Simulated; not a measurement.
**H2O3: harmonic frequencies at the relaxed geometry from a Python script**

At which frequencies does H2O3 vibrate? Aim: harmonic frequencies at the relaxed geometry, for H2O3, run from a script. SMILES: OOO.

Program: the Python package of the program. Level of theory: B3LYP/def2-SVP. These are calculated values, not measurements.

**1. The system**

Bond lengths: O1–O2 1.442 Å, O2–O3 1.442 Å, O1–H4 0.973 Å, O3–H5 0.973 Å. Angles: O1–O2–O3 109.4°, O2–O1–H4 95.4°, O2–O3–H5 95.4°.

h2o3.xyz, read by the script:

```xyz
5

O    -0.21600    1.13780   -0.23970
O     0.59850   -0.04240   -0.38860
O     0.01850   -1.12380    0.36800
H    -0.83930    0.91000   -0.95140
H     0.43830   -0.88160    1.21170
```

**2. The code**

Input file h2o3_freq.py:

```python
'''Vibrations and zero-point energy of H2O3.'''

import itertools

import dft as az
from ase import Atoms
from ase.data import atomic_numbers, covalent_radii
from ase.thermochemistry import IdealGasThermo
import numpy as np

geometry = az.Crystal.molecule_from_extxyz('h2o3.xyz')

calculation = (
    geometry.calculation()
    .basis(gaussian='def2-SVP')
    .functional('b3lyp')
)
symbols = [site.symbol for site in geometry.cartesian_sites]
start = np.array([site.position_ang for site in geometry.cartesian_sites], dtype=float)
rep = calculation.relax(force_tolerance=0.003, max_steps=100).run().report
end = np.array(rep['positions_ang'])

# pairs closer than 1.2 times the sum of covalent radii, before or after
radius = [covalent_radii[atomic_numbers[s]] for s in symbols]
span = lambda where, i, j: np.linalg.norm(where[i] - where[j])
bonded = [(i, j) for i, j in itertools.combinations(range(len(symbols)), 2) if min(span(start, i, j), span(end, i, j)) < 1.2 * (radius[i] + radius[j])]
print('pair        before    after (A)')
for i, j in bonded:
    print(f'{symbols[i]}{i}-{symbols[j]}{j}'.ljust(10), f'{span(start, i, j):8.4f} {span(end, i, j):8.4f}')

# same settings at the minimum
minimum = az.Crystal.molecule()
for symbol, place in zip(symbols, end):
    minimum = minimum.atom(symbol, place.tolist())
vibrating = (
    minimum.calculation()
    .basis(gaussian='def2-SVP')
    .functional('b3lyp')
    .phonons(temperatures=(200, 600, 100))
)
vib = vibrating.run().report['vibrations']
sums = vib['harmonic_sums']
modes = [m['omega_inv_cm'] for m in sums['modes_at_gamma'] if m['rigid_motion'] == 'no']
for number, w in enumerate(modes, start=1):
    print(f'mode {number:2d} {w:9.1f} 1/cm {w / 8065.544 * 1000:8.2f} meV')
print('imaginary modes:', sum(w < 0 for w in modes), ' zero-point energy:', round(sums['zero_point_energy_ev'], 4), 'eV')
# rigid rotor and ideal gas, symmetry number taken as one
gas = IdealGasThermo(vib_energies=[w / 8065.544 for w in modes if w > 0], geometry='linear' if len(modes) == 3 * len(symbols) - 5 else 'nonlinear',
                     atoms=Atoms(symbols, positions=end), symmetrynumber=1, spin=0.0)
print(f'H(298 K) - E = {gas.get_enthalpy(298.15, verbose=False):.4f} eV')
print(f'S(298 K, 1 bar) = {96485.33 * gas.get_entropy(298.15, 1e5, verbose=False):.1f} J/(mol K) with symmetry number 1')
```

**3. What the engine is handed**

The engine receives this input (first run):

```yaml
crystal:
  periodic: [false, false, false]
  atoms:
    - { symbol: O, position_ang: [-0.216, 1.1378, -0.2397] }
    - { symbol: O, position_ang: [0.5985, -0.0424, -0.3886] }
    - { symbol: O, position_ang: [0.0185, -1.1238, 0.368] }
    - { symbol: H, position_ang: [-0.8393, 0.91, -0.9514] }
    - { symbol: H, position_ang: [0.4383, -0.8816, 1.2117] }
basis:
  gaussian:
    orbitals: def2-SVP
hamiltonian:
  xc: b3lyp
relax:
  f_tol: 0.003
  max_steps: 100
```

**4. Running it**

Run with:

```console
python h2o3_freq.py
```

Log:

```text
pair        before    after (A)
O0-O1        1.4417   1.4175
O0-H3        0.9731   0.9748
O1-O2        1.4416   1.4175
O2-H4        0.9730   0.9748
mode  1     370.7 1/cm    45.96 meV
mode  2     427.7 1/cm    53.03 meV
mode  3     551.1 1/cm    68.33 meV
mode  4     803.6 1/cm    99.64 meV
mode  5     946.4 1/cm   117.34 meV
mode  6    1394.9 1/cm   172.95 meV
mode  7    1401.3 1/cm   173.74 meV
mode  8    3694.1 1/cm   458.01 meV
mode  9    3699.5 1/cm   458.68 meV
imaginary modes: 0  zero-point energy: 0.8238 eV
H(298 K) - E = 0.9524 eV
S(298 K, 1 bar) = 260.0 J/(mol K) with symmetry number 1
```

Wall time 20 s (1 thread of Arm Neoverse V1, shared host); peak memory 0.22 GiB.

**5. Inputs of later runs**

The engine's inputs for the other runs:

Run 2, against run 1:

```diff
@@ -4,5 +4,5 @@
-    - { symbol: O, position_ang: [-0.216, 1.1378, -0.2397] }
-    - { symbol: O, position_ang: [0.5985, -0.0424, -0.3886] }
-    - { symbol: O, position_ang: [0.0185, -1.1238, 0.368] }
-    - { symbol: H, position_ang: [-0.8393, 0.91, -0.9514] }
-    - { symbol: H, position_ang: [0.4383, -0.8816, 1.2117] }
+    - { symbol: O, position_ang: [-0.18077958956594195, 1.1006408245372015, -0.2677124285586278] }
+    - { symbol: O, position_ang: [0.6403269288213411, -0.045329549783604046, -0.4157457038130894] }
+    - { symbol: O, position_ang: [0.06178424925946245, -1.092216933427335, 0.34497271364501697] }
+    - { symbol: H, position_ang: [-0.8951021397675158, 0.9214773087441013, -0.906367717884702] }
+    - { symbol: H, position_ang: [0.3737705512526542, -0.8845716500703635, 1.244853136611402] }
@@ -14,3 +14,5 @@
-relax:
-  f_tol: 0.003
-  max_steps: 100
+phonons:
+  temperatures:
+    t_min: 200.0
+    t_max: 600.0
+    t_step: 100.0
```

**6. The runs side by side**

The 2 runs, in the order started:

```csv
run,kind of run,energy from run 1 (eV),SCF cycles in all,CPU time (s)
1,relaxation,0.0000,52,6.7
2,phonons,0.0000,111,12
```

**7. How the relaxation of run 1 went**

The steps of the relaxation:

```
step  energy from step 1 (eV)  largest force component (eV/Å)
   1                   0.0000                          1.0451
   2                  -0.0654                          0.4995
   3                  -0.0845                          0.1537
   4                  -0.0852                          0.0363
   5                  -0.0852                          0.0120
   6                  -0.0852                          0.0015
```

Step 1 is the start.

Before: Bond lengths: O1–O2 1.442 Å, O2–O3 1.442 Å, O1–H4 0.973 Å, O3–H5 0.973 Å. Angles: O1–O2–O3 109.4°, O2–O1–H4 95.4°, O2–O3–H5 95.4°.

After: Bond lengths: O1–O2 1.418 Å, O2–O3 1.418 Å, O1–H4 0.975 Å, O3–H5 0.975 Å. Angles: O1–O2–O3 107.7°, O2–O1–H4 102.0°, O2–O3–H5 102.0°.

**8. Harmonic frequencies**

Frequencies (cm⁻¹; negative: imaginary): 371, 428, 551, 804, 946, 1395, 1401, 3694, 3699.

**9. Results**

| quantity | value |
| --- | --- |
| runs compared | 2 |
| moves of the relaxation of run 1 | 5 |
| energy gained in run 1 | 0.085 eV |
| last largest force component of run 1 | 0.0015 eV/Å |
| highest frequency | 3699 cm⁻¹ |
| imaginary modes | 0 |
| zero-point energy | 0.824 eV |

What this shows: Run 1: The relaxation took 5 moves; the largest shift is 0.073 Å. All frequencies are real, so the geometry is a minimum. The values are harmonic; measured fundamentals also hold anharmonic shifts, mostly downward for stretches. Reading the output:
- The frequencies are harmonic and unscaled, in a modest basis.
- b3lyp holds the VWN-RPA fit, as in Gaussian; the form of ORCA and Turbomole is b3lyp5.
- The entropy takes a symmetry number of 1; a symmetric molecule's is lower by R ln(sigma).
